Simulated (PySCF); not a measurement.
**UB3LYP/STO-6G run of SiPH4 (SMILES [SiH2]P)**

What is the vertical doublet–quartet gap of SiPH4 at UB3LYP/STO-6G? 

The calculation is run with PySCF 2.14.0.

10 further runs of the same task are left out: 1 that didn't finish, 9 set aside as unsound or not needed.

## Step 1: The system as given

SiPH4 has 6 atoms, charge 0, and is taken as a doublet. As SMILES, `[SiH2]P`. Geometry: relaxed at GFN2-xTB. This is one conformer, not always the lowest.

Bond lengths: Si1–P2 2.220 Å, Si1–H3 1.467 Å, Si1–H4 1.466 Å, P2–H5 1.384 Å, P2–H6 1.384 Å. Angles: Si1–P2–H5 96.4°, Si1–P2–H6 96.4°, P2–Si1–H3 109.7°, P2–Si1–H4 109.7°, H5–P2–H6 92.6°, H3–Si1–H4 109.1°.

## Step 2: The energy at UB3LYP/STO-6G

job.py

```python
from pyscf import gto, dft

mol = gto.Mole()
mol.atom = '''
Si     0.240033    -1.863497    -0.197779
P     -0.639994     2.210980     0.268757
H     -0.568089    -3.259211     2.055871
H     -1.094643    -2.861631    -2.411857
H      0.821426     3.055971    -1.729666
H      1.241267     2.717388     2.014694
'''
mol.unit = 'bohr'
mol.max_memory = 1860
mol.charge = 0
mol.basis = 'sto-6g'
mol.verbose = 4
mol.spin = 1
mol.build()

ks = dft.UKS(mol, xc='b3lyp')
ks.grids.level = 5
ks.conv_tol = 1e-10
ks.kernel()
if not ks.converged:
    ks = ks.newton().run(ks.mo_coeff, ks.mo_occ)

energy = ks.e_tot
print('Final energy', energy)
```

On the command line:

```bash
$ OMP_NUM_THREADS=1 python job.py
```

The program printed:

```text
PySCF version 2.14.0

[... 55 lines left out ...]
WARN: HOMO -0.11581519510006 >= LUMO -0.115815195100062
[... 38 lines left out ...]
converged SCF energy = -630.922382755322  <S^2> = 0.75078787  2S+1 = 2.0007877
Final energy -630.9223827553225
```

It took 9 s on 1 thread of Arm Neoverse V1, shared host; peak memory 0.21 GiB.

## Step 3: The quartet, same level

calc.py

```python
from pyscf import gto, dft

system = gto.M(
    atom=[
    ('Si', (0.127020, -0.986120, -0.104660)),
    ('P', (-0.338670, 1.170000, 0.142220)),
    ('H', (-0.300620, -1.724700, 1.087920)),
    ('H', (-0.579260, -1.514310, -1.276300)),
    ('H', (0.434680, 1.617150, -0.915300)),
    ('H', (0.656850, 1.437980, 1.066130)),
],
    verbose=3,
    basis='sto-6g',
    spin=3,
    max_memory=1860,
    charge=0,
)

mf = dft.UKS(system, xc='b3lyp')
mf.grids.level = 5
mf.conv_tol = 1e-10
mf.kernel()
if not mf.converged:
    mf = mf.newton().run(mf.mo_coeff, mf.mo_occ)

etot = mf.e_tot
print('E(%s) = %.9f' % ('B3LYP', etot))
```

On the command line:

```bash
$ OMP_NUM_THREADS=1 python calc.py
```

The program printed:

```text
WARN: HOMO 0.146846773014733 >= LUMO -0.271076303392742

WARN: HOMO 0.18565955562386 >= LUMO -0.0891688181146156

WARN: HOMO 0.172944936550957 >= LUMO -0.0890923447855079

WARN: HOMO 0.173936289419592 >= LUMO -0.0857830087803471

WARN: HOMO 0.173010476559108 >= LUMO -0.0868254246829668

WARN: HOMO 0.17289758006051 >= LUMO -0.0866693812768468

WARN: HOMO 0.172925079520066 >= LUMO -0.0866773164108153

WARN: HOMO 0.172904499281039 >= LUMO -0.0866752892304281

WARN: HOMO 0.172899752624838 >= LUMO -0.0866740447384409

WARN: HOMO 0.172897928267103 >= LUMO -0.0866738507243588

WARN: HOMO 0.172899170670826 >= LUMO -0.0866736566888183

WARN: HOMO 0.172900228398356 >= LUMO -0.0866740769921382

WARN: HOMO 0.172900769394572 >= LUMO -0.0866742546816779

WARN: HOMO 0.172900689479758 >= LUMO -0.0866742850033221

converged SCF energy = -630.590307676476  <S^2> = 3.7531164  2S+1 = 4.0015579
E(B3LYP) = -630.590307676
```

It took 8.7 s on 1 thread of Arm Neoverse V1, shared host; peak memory 0.22 GiB.

## Step 4: What came out

At UB3LYP/STO-6G:

```
                                        quantity          value
                           doublet: total energy  -630.92238 Eh
                          doublet: dipole moment         0.88 D
     doublet: HOMO energy (highest over α and β)       -2.36 eV
      doublet: LUMO energy (lowest over α and β)        1.01 eV
                                   doublet: ⟨S²⟩          0.751
                           quartet: total energy  -630.59031 Eh
                          quartet: dipole moment         2.54 D
                                   quartet: ⟨S²⟩          3.753
vertical energy of the quartet above the doublet       9.036 eV
```

**Reading.** At this shape the quartet lies 9.04 eV (208 kcal/mol) above the doublet. In a minimal basis such a difference can be off by several eV, whatever the method. Mulliken charges (quartet) run from -0.16 on H4 to +0.31 on P2.
